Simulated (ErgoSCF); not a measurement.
# H2SO2 (SMILES O=[SH2]=O): a chain of runs

Wanted: the energy (PBE/pc-0), then a single-point energy (PBE/pc-1), then a single-point energy (PBE/pc-2), then the energy (BP86/def2-SVP), then a single-point energy (BP86/def2-SVP), then the energy (BP86/def2-SVP), then the energy (BP86/def2-SVP) of H2SO2. 

The results are computed with ErgoSCF 3.8.

### Step 1. The molecule

The species is H2SO2 (5 atoms), meant as a singlet with charge 0. SMILES: `O=[SH2]=O`. The shape is that of a GFN2-xTB optimisation.

Bond lengths: O1–S2 1.425 Å, S2–O3 1.425 Å, S2–H4 1.399 Å, S2–H5 1.399 Å. Angles: O1–S2–O3 121.4°, O1–S2–H4 107.9°, O1–S2–H5 107.9°, O3–S2–H4 107.9°, O3–S2–H5 107.9°, H4–S2–H5 102.1°.

### Step 2. The energy at PBE/pc-0 (run 1)

Contents of geom.xyz:

```xyz
5
H2O2S
O     -0.986390     0.275820     1.043450
S      0.013430    -0.014140     0.070290
O      1.269430    -0.576280     0.440760
H     -0.558620    -0.842170    -0.901330
H      0.262150     1.156770    -0.653170
```

Contents of job.ego:

```
# H2O2S, PBE
set_nthreads("env")
molecule "geom.xyz"
scf.max_number_of_iterations = 70
scf.output_mulliken_pop = 1
scf.convergence_threshold = 1e-06
scf.use_diagonalization = 1
tmpdir = "."
spin_polarization = 0
basis = "pc-0"
run "PBE"
```

The basis set pc-0 is read from a file made from the Basis Set Exchange's data (not shown).

Run with:

```bash
$ ergo job.ego
```

The log of the run, cut to the lines that bear on the results:

```text
[...]
INDF Weighted mixed functional:
[...]
INSC Energy   1 =       -414.26366466817
[...]
INDE E_LUMO =         -0.05827821699
[...]
INSC Energy  19 =       -548.51931866742  ( diff     -0.000000000012051 )
[...]
RESC CONVERGED after  19 iterations.
RESC FINAL ENERGY:       -548.51931866742
[...]
INSC SCF: dipole_moment_x [atomic units] =      -0.25844381
INSC SCF: dipole_moment_y [atomic units] =       0.27493015
INSC SCF: dipole_moment_z [atomic units] =      -1.35594191
[...]
```

It took 2.2 s on 1 thread of Arm Neoverse V2, shared host; peak memory 0.26 GiB.

### Step 3. A single-point energy at PBE/pc-1 (run 2)

geom.xyz is that of step 2.

Changes to job.ego since step 2:

```diff
@@ -9,3 +9,3 @@
 spin_polarization = 0
-basis = "pc-0"
+basis = "pc-1"
 run "PBE"
```

The basis set pc-1 is read from a file made from the Basis Set Exchange's data (not shown).

Run with:

```bash
$ ergo job.ego
```

The log of the run, cut to the lines that bear on the results:

```text
[...]
INDF Weighted mixed functional:
[...]
INSC Energy   1 =       -267.36749173766
[...]
INDE E_LUMO =         -0.04727998705
[...]
INSC Energy  29 =       -549.39070413288  ( diff     -0.000000000000909 )
[...]
RESC CONVERGED after  29 iterations.
RESC FINAL ENERGY:       -549.39070413288
[...]
INSC SCF: dipole_moment_x [atomic units] =      -0.23197226
INSC SCF: dipole_moment_y [atomic units] =       0.24664362
INSC SCF: dipole_moment_z [atomic units] =      -1.21683593
[...]
```

It took 12 s on 1 thread of Arm Neoverse V2, shared host; peak memory 0.26 GiB.

Runs 3 to 6 aren't shown in full; the table further down has their settings and results.

### Step 4. The energy at BP86/def2-SVP (run 7)

Contents of input.ego:

```
set_nthreads("env")
molecule_inline Angstrom
O     -0.986390     0.275820     1.043450
S      0.013430    -0.014140     0.070290
O      1.269430    -0.576280     0.440760
H     -0.558620    -0.842170    -0.901330
H      0.262150     1.156770    -0.653170
EOF
XC.radint = 1e-13
scf.output_mulliken_pop = 1
scf.max_number_of_iterations = 70
basis = "def2-SVP"
tmpdir = "."
scf.convergence_threshold = 1e-06
scf.use_diagonalization = 1
run "BP86"
```

The basis set def2-SVP is read from a file made from the Basis Set Exchange's data (not shown).

Run with:

```bash
$ ergo input.ego
```

The log of the run, cut to the lines that bear on the results:

```text
[...]
INDF Weighted mixed functional:
[...]
INSC Energy   1 =       -272.56024301667
[...]
INDE E_LUMO =         -0.03947733290
[...]
INSC Energy  29 =       -549.53617368682  ( diff     -0.000000000000909 )
[...]
RESC CONVERGED after  29 iterations.
RESC FINAL ENERGY:       -549.53617368682
[...]
INSC SCF: dipole_moment_x [atomic units] =      -0.22652243
INSC SCF: dipole_moment_y [atomic units] =       0.24085117
INSC SCF: dipole_moment_z [atomic units] =      -1.18824948
[...]
```

Wall time 9.9 s (1 thread of Arm Neoverse V2, shared host); peak memory 0.26 GiB.

### Step 5. All runs side by side

```csv
run,level,radint,energy (Eh),dipole moment (D),wall time
1,PBE/pc-0,–,-548.519319,3.58,2.2 s
2,PBE/pc-1,–,-549.390704,3.21,12 s
3,PBE/pc-2,–,-549.558260,3.18,2.2 min
4,BP86/def2-SVP,1e-07,-549.536083,3.13,8.4 s
5,BP86/def2-SVP,1e-09,-549.536207,3.13,8.7 s
6,BP86/def2-SVP,1e-11,-549.536180,3.13,9.3 s
7,BP86/def2-SVP,1e-13,-549.536174,3.13,9.9 s
```

Convergence of the total energy of singlet H2SO2 with the radint, against the last point:

```csv
radint,from the last (mEh),wall time
1e-07,+0.090,8.4 s
1e-09,-0.033,8.7 s
1e-11,-0.006,9.3 s
1e-13,+0.000,9.9 s
```

Convergence of the dipole moment of singlet H2SO2 with the radint, against the last point:

```csv
radint,from the last (D),wall time
1e-07,+0.0000,8.4 s
1e-09,+0.0000,8.7 s
1e-11,-0.0000,9.3 s
1e-13,+0.0000,9.9 s
```

### Step 6. Outcome

| quantity | value |
| --- | --- |
| run 7, BP86/def2-SVP: total energy | -549.53617 Eh |
| run 7, BP86/def2-SVP: dipole moment | 3.13 D |

In words: For the total energy of singlet H2SO2 to stay within 0.01 mEh of the last point, 1e-11 is the least that serves (9.3 s against 9.9 s). The dipole moment runs from 3.13 D (BP86/def2-SVP) to 3.58 D (PBE/pc-0). The two ends differ in method and basis. Totals of different functionals can't be ranked against each other. All runs together took 3 min, the longest 2.2 min.
